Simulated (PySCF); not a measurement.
## How the method moves the HOMO and LUMO of `NC[C@@H](N)CF`

Species: C3H9FN2.
Structure used (PBE0-D3(BJ)/def2-SVP), in Å, numbered top down from 1:
```xyz
15
C3H9FN2 angstrom
N      1.6784    1.0706   -0.3606
C      0.8344   -0.0933   -0.5423
C     -0.2868   -0.0943    0.5037
N     -1.0471    1.1370    0.5373
C     -1.2224   -1.2650    0.3114
F     -1.8338   -1.1770   -0.9243
H      2.2813    1.2198   -1.1649
H      2.2893    0.9505    0.4453
H      0.3632   -0.0368   -1.5372
H      1.3744   -1.0641   -0.5035
H      0.1825   -0.2414    1.4980
H     -1.6214    1.1741   -0.3057
H     -0.3788    1.9034    0.4439
H     -0.6801   -2.2245    0.3598
H     -2.0079   -1.2471    1.0837
```

Basis pcSseg-1 throughout (PySCF), one geometry. Isolated species at its PBE0-D3(BJ)/def2-SVP geometry (one conformer only).

How do the orbital energies, the gap and the dipole change with the method?

```
   method                    kind  HOMO (eV)  LUMO (eV)  gap (eV)  μ (D)  SCF cycles
     BLYP                     GGA      -5.10       0.35      5.45   2.71          14
     OPBE                     GGA      -5.20       0.62      5.81   2.70          14
      PBE                     GGA      -5.22       0.37      5.59   2.73          14
    B97-D                     GGA      -5.25       0.50      5.75   2.73          14
      LDA                     LDA      -5.32       0.20      5.52   2.86          13
     BP86                     GGA      -5.33       0.47      5.80   2.75          13
      KT2                     GGA      -5.40       0.32      5.72   2.66          14
      KT3                     GGA      -5.40       0.23      5.63   2.61          14
    B97-2           global hybrid      -6.48       1.25      7.74   2.83          12
    B3LYP           global hybrid      -6.49       0.88      7.37   2.83          12
     PBE0           global hybrid      -6.75       1.24      7.99   2.86          12
 mPW1PW91           global hybrid      -6.79       1.23      8.02   2.87          12
CAM-B3LYP  range-separated hybrid      -8.18       2.07     10.25   2.90          13
BHandHLYP           global hybrid      -8.19       1.92     10.11   2.95          13
  wB97X-D  range-separated hybrid      -8.68       3.09     11.78   2.91          14
  LC-wPBE  range-separated hybrid      -9.59       3.46     13.05   2.97          13
       HF            Hartree–Fock     -10.48       4.14     14.63   3.07          10
```

The HOMO spans 5.39 eV, from BLYP down to HF, and the gap runs from 5.45 eV (BLYP) to 14.63 eV (HF). Over the methods BLYP (0 %), OPBE (0 %), PBE (0 %), B97-D (0 %), LDA (0 %), BP86 (0 %), KT2 (0 %), KT3 (0 %), B97-2 (21 %), B3LYP (20 %), PBE0 (25 %), mPW1PW91 (25 %), BHandHLYP (50 %), HF (100 %), a straight line through the gap against the share of exact exchange rises by 0.90 eV for each 10 % (correlation coefficient 0.999). The dipole ranges from 2.61 D (KT3) to 3.07 D (HF). This basis has no diffuse functions.

Timing: 16 timed runs behind this (inputs of 15 atoms) took 6 to 26 s of wall time each (median 17 s), on one thread (processor not recorded). Among them: HF/pcSseg-1 NMR shielding, 6 s; B97-2/pcSseg-1 NMR shielding, 16 s; B97-D/pcSseg-1 NMR shielding, 17 s; wB97X-D/pcSseg-1 NMR shielding, 19 s; BLYP/pcSseg-1 NMR shielding, 21 s; LC-wPBE/pcSseg-1 NMR shielding, 26 s. The times give a sense of scale, and aren't a controlled comparison.
